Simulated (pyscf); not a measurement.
Thermochemistry of product channels of `[GeH3][SnH3]` on the singlet surface, in kcal/mol, from ωB97M-D3(BJ)/def2-TZVP energies (ideal gas, 1 atm, RRHO with modes under 100 cm⁻¹ raised to 100, one conformer, R ln 2 for chiral ones without a mode under 150 cm⁻¹). Optimised with ωB97X-D3(BJ)/def2-SVP in PySCF.

| products | ΔE | ΔH(298 K) | ΔG(600 K) | ΔG(1200 K) |
|---|---|---|---|---|
| `[SnH4]` + `[GeH2]` [singlet] | +47.4 | +44.3 | +25.6 | +8.2 |
| `[GeH2]=[SnH2]` + `[H][H]` | +38.7 | +36.3 | +18.1 | -0.5 |
| `[SnH2]` [singlet] + `[GeH4]` | +27.1 | +25.4 | +7.0 | -9.6 |
| `[GeH][SnH3]` [singlet] + `[H][H]` | +39.0 | +35.0 | +16.3 | -3.1 |
| `[GeH3][SnH]` [singlet] + `[H][H]` | +22.2 | +20.3 | +1.1 | -18.2 |

The channel to SnH₂ [singlet] + GeH₄ turns favourable between 298 and 1200 K (ΔG from +16.1 kcal/mol to -9.6 kcal/mol). The channel to :HGe–SnH₃ [singlet] + H₂ turns favourable between 298 and 1200 K (ΔG from +25.8 kcal/mol to -3.1 kcal/mol). The channel to H₃Ge–SnH: [singlet] + H₂ turns favourable between 298 and 1200 K (ΔG from +10.9 kcal/mol to -18.2 kcal/mol).

These are energies of the channels, which say nothing of barriers. The minimum used for :HGe–SnH₃ is not the open germylene that the formula draws: one hydrogen of its SnH₃ group bridges Sn and Ge. H₂Ge=SnH₂ may be a fragile minimum: a first optimisation, from another start, lost the drawn bonds. One closed-shell reference is unstable to symmetry breaking; treat the single-reference values with care. Elements up to Kr have no core potential and no relativistic terms here. Elements past Kr carry the def2 core potentials, without spin-orbit coupling.
